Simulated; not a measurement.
The C1–F2 bond of CF is stretched (multiplicity 2).


Correlated levels freeze the cores.

Codes used: the program with Gaussian orbitals. Values without a source in brackets are computed.

Energies above the point at 1.275 Å (the B3LYP-D3(BJ) bond length), FIC-MRCISD+Q on CASSCF(11,8)/cc-pVTZ (kcal/mol): 12.58 at 1.148 Å; 6.38 at 1.403 Å; 125.65 at 5.102 Å.

Problem. Take the last value as the depth D of a Morse curve D(1 − e^(−a(R − R₀)))², fit a and R₀ to the two near points, and test it at 1.722 and 2.232 Å.

Solution. 
With D = 125.7, both near points (counted from the curve's value at 1.275 Å) are met by a = 2.08 Å⁻¹ and R₀ = 1.280 Å, so k = 2Da² = 1089 kcal/(mol Å²). The curve then gives 45.5 and 93.4 kcal/mol; the level itself gives 44.3 and 97.7, so Morse is off by 1.2 and -4.3.
